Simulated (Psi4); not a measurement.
# B3LYP/jun-cc-pVTZ (sweep point 8) run of [SiPH4]− (SMILES [SiH2-]P)

What is the vertical ionisation energy of [SiPH4]− at B3LYP/jun-cc-pVTZ (sweep point 8)? 

The calculation is run with Psi4 1.11.

### Step 1. Starting point

The species is [SiPH4]− (6 atoms), meant as a singlet with charge -1. As SMILES, `[SiH2-]P`. Geometry: relaxed at GFN2-xTB. This is one conformer, not always the lowest.

Bond lengths: Si1–P2 2.225 Å, Si1–H3 1.503 Å, Si1–H4 1.503 Å, P2–H5 1.375 Å, P2–H6 1.375 Å. Angles: Si1–P2–H5 94.0°, Si1–P2–H6 94.1°, P2–Si1–H3 96.4°, P2–Si1–H4 96.5°, H5–P2–H6 91.3°, H3–Si1–H4 96.7°.

### Step 2. A single-point energy at B3LYP/jun-cc-pVTZ (sweep point 8)

job.dat reads:

```
memory 1600 MB

molecule geom {
  -1 1
  Si     0.357650    -1.019850    -0.132620
  P     -0.355230     1.071380     0.132600
  H     -0.387090    -1.600590     1.036860
  H     -0.642080    -1.408110    -1.185860
  H      0.407400     1.565440    -0.899820
  H      0.619350     1.391730     1.048840
  symmetry c1
}

set basis jun-cc-pVTZ
set puream true
set scf_type pk
set dft_radial_points 99
set dft_spherical_points 590

energy('b3lyp')
```

Command:

```sh
$ psi4 -i job.dat -o job.out -n 1
```

job.out:

```text
[...]
  Running in c1 symmetry.
[...]
  Nuclear repulsion =   83.574544087149334
[...]
  Multiplicity = 1
[...]
  Nalpha       = 17
  Nbeta        = 17
[...]
    Number of basis functions: 142
[...]
   @RKS iter   1:  -633.10299460421209   -1.82030e-01   4.03946e-03 ADIIS/DIIS
[...]
   @RKS iter   8:  -633.31778299408109   -1.87245e-07   8.14946e-07 DIIS
[...]
    Orbital Energies [Eh]
    ---------------------
    Doubly Occupied:
       1A    -76.884567     2A    -65.896164     3A     -6.352413
       4A     -5.041623     5A     -4.515030     6A     -4.513023
       7A     -4.510290     8A     -3.400998     9A     -3.399980
      10A     -3.397360    11A     -0.466050    12A     -0.295533
      13A     -0.218163    14A     -0.131385    15A     -0.125105
      16A     -0.094793    17A      0.008960
[...]
  @RKS Final Energy:  -633.31778299408109
   => Energetics <=
    Nuclear Repulsion Energy =             83.5745440871493344
    One-Electron Energy =               -1048.9886277829314167
    Two-Electron Energy =                 369.0586222959003067
    DFT Exchange-Correlation Energy =     -36.9623215941992527
    Empirical Dispersion Energy =           0.0000000000000000
    VV10 Nonlocal Energy =                  0.0000000000000000
    Total Energy =                       -633.3177829940809715
[...]
 Multipole Moments:
 ------------------------------------------------------------------------------------
     Multipole            Electronic (a.u.)      Nuclear  (a.u.)        Total (a.u.)
 ------------------------------------------------------------------------------------
 L = 1.  Multiply by 2.5417464519 to convert [e a0] to [Debye]
 Dipole X            :         -0.6835830            0.3776105           -0.3059725
 Dipole Y            :          2.3795789           -1.2645816            1.1149973
 Dipole Z            :          0.2766685           -0.1428416            0.1338269
 Magnitude           :                                                    1.1639363
[...]
```

It took 30 s on 1 thread of Intel Xeon Platinum 8488C (Sapphire Rapids), shared host; peak memory 1.3 GiB.

### Step 3. Doublet neutral SiPH4

calc.in reads:

```
memory 1.6 GB

molecule molecule1 {
  0 2
  Si     0.357650    -1.019850    -0.132620
  P     -0.355230     1.071380     0.132600
  H     -0.387090    -1.600590     1.036860
  H     -0.642080    -1.408110    -1.185860
  H      0.407400     1.565440    -0.899820
  H      0.619350     1.391730     1.048840
  symmetry c1
}

set globals {
  basis                jun-cc-pVTZ
  reference            uks
  puream               true
  scf_type             pk
  dft_radial_points    99
  dft_spherical_points 590
  maxiter              150
}

e, wfn = energy('b3lyp', return_wfn=True)
```

Command:

```sh
$ psi4 -i calc.in -o calc.out -n 1
```

calc.out:

```text
[...]
  Running in c1 symmetry.
[...]
  Nuclear repulsion =   83.574544087149334
[...]
  Multiplicity = 2
[...]
  Nalpha       = 17
  Nbeta        = 16
[...]
    Number of basis functions: 142
[...]
   @UKS iter   1:  -633.15244142958215   -2.31477e-01   3.12623e-03 DIIS/ADIIS
[...]
   @UKS iter   8:  -633.25483826635707   -2.18962e-07   8.58729e-07 DIIS
[...]
   @S^2 Observed:                7.543532271E-01
[...]
    Orbital Energies [Eh]
    ---------------------
    Alpha Occupied:
       1A    -77.087289     2A    -66.145513     3A     -6.554423
       4A     -5.289267     5A     -4.715931     6A     -4.715427
       7A     -4.713700     8A     -3.650782     9A     -3.646243
      10A     -3.645917    11A     -0.664845    12A     -0.515987
      13A     -0.407295    14A     -0.334990    15A     -0.331755
      16A     -0.306050    17A     -0.235131
    Alpha Virtual:
      18A     -0.017128    19A     -0.003502    20A      0.004221
      21A      0.022295    22A      0.025768    23A      0.025801
      24A      0.030719    25A      0.035818    26A      0.053913
[...]
  @UKS Final Energy:  -633.25483826635707
   => Energetics <=
    Nuclear Repulsion Energy =             83.5745440871493344
    One-Electron Energy =               -1041.8578959614569612
    Two-Electron Energy =                 361.8118844495992334
    DFT Exchange-Correlation Energy =     -36.7833708416486971
    Empirical Dispersion Energy =           0.0000000000000000
    VV10 Nonlocal Energy =                  0.0000000000000000
    Total Energy =                       -633.2548382663570692
[...]
 Multipole Moments:
 ------------------------------------------------------------------------------------
     Multipole            Electronic (a.u.)      Nuclear  (a.u.)        Total (a.u.)
 ------------------------------------------------------------------------------------
 L = 1.  Multiply by 2.5417464519 to convert [e a0] to [Debye]
 Dipole X            :         -0.0057589            0.3776105            0.3718516
 Dipole Y            :          1.3864962           -1.2645816            0.1219146
 Dipole Z            :          0.1115229           -0.1428416           -0.0313187
 Magnitude           :                                                    0.3925782
[...]
```

Run time: 39 s. Hardware: 1 thread of Intel Xeon Platinum 8488C (Sapphire Rapids), shared host; peak memory 1.3 GiB.

### Step 4. Outcome

At B3LYP/jun-cc-pVTZ (sweep point 8):

| quantity | value |
| --- | --- |
| singlet [SiPH4]−: total energy | -633.31778 Eh |
| singlet [SiPH4]−: HOMO energy | 0.24 eV |
| singlet [SiPH4]−: LUMO energy | 3.04 eV |
| singlet [SiPH4]−: HOMO–LUMO gap (to an unbound level, set by the basis) | 2.80 eV |
| doublet neutral SiPH4: total energy | -633.25484 Eh |
| doublet neutral SiPH4: dipole moment | 1.00 D |
| doublet neutral SiPH4: HOMO energy (highest over α and β) | -6.40 eV |
| doublet neutral SiPH4: LUMO energy (lowest over α and β) | -3.73 eV |
| doublet neutral SiPH4: ⟨S²⟩ | 0.754 |
| vertical detachment energy (to the doublet neutral) | 1.713 eV |

What this shows: The vertical ionisation energy comes to 1.71 eV (165 kJ/mol). The HOMO (singlet [SiPH4]−) lies at positive energy, 0.24 eV; only total energies tell whether the electron is bound.
